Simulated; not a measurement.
Born–Oppenheimer molecular dynamics of C2H8N2O (13 atoms, charge 0, multiplicity 1). It starts from a rough guess of a transition structure, not a stationary point.

The calculation used an electronic-structure code, UKS PBE-D4/6-31G.

| Quantity | Value |
| --- | --- |
| ensemble | NVE (velocity Verlet) |
| time step | 0.5 fs |
| steps asked | 150 |
| starting velocities drawn for | 300 K |
| seed | 463097 |

First frame:

```xyz
13
Properties=species:S:1:pos:R:3
H 1.216 0.005 -0.067
C 0.346 -1.030 0.282
C -0.855 -0.281 0.122
N -1.882 -0.779 -0.599
O -0.952 0.924 0.527
H 0.243 1.378 0.428
N 1.519 1.312 0.031
H 0.381 -1.977 -0.239
H 0.700 -1.104 1.302
H -1.862 -1.721 -0.944
H -2.664 -0.188 -0.821
H 2.137 1.593 0.775
H 1.672 1.867 -0.797
```

(1) How far do the bonds stretch over the last three quarters of this one trajectory? (Pairs bonded in most of those frames.)

## Answers

(1) 
```
  bond  mean (Å)  spread (Å)  shortest  longest
 H1–C2     1.123       0.074      1.01     1.24
 C2–C3     1.529       0.035      1.48     1.61
 C2–H8     1.107       0.033      1.05     1.16
 C2–H9     1.107       0.027      1.07     1.15
 C3–N4     1.385       0.033      1.33     1.45
 C3–O5     1.268       0.019      1.24     1.30
N4–H10     1.017       0.012      0.99     1.04
N4–H11     1.022       0.022      0.99     1.06
 H6–N7     1.048       0.082      0.91     1.17
N7–H12     1.029       0.051      0.94     1.12
N7–H13     1.027       0.045      0.95     1.10
```

Mean temperature of the second half: 749 K. The conserved energy stayed within 0.73 meV per atom of its start (net change 0.1 meV per atom), so the integration is sound. The system heated up, since it started high on the potential surface and ran downhill. A run of 0.075 ps of so small a system gives no equilibrium averages. The orbitals stay closed-shell, which can raise the energy where a bond breaks towards radicals; this wasn't checked here. Limits of this set-up: no polarisation functions.

Run time: 8.8 min on 1 thread of Arm Neoverse V2, with other jobs on the host, peak memory 0.14 GiB.
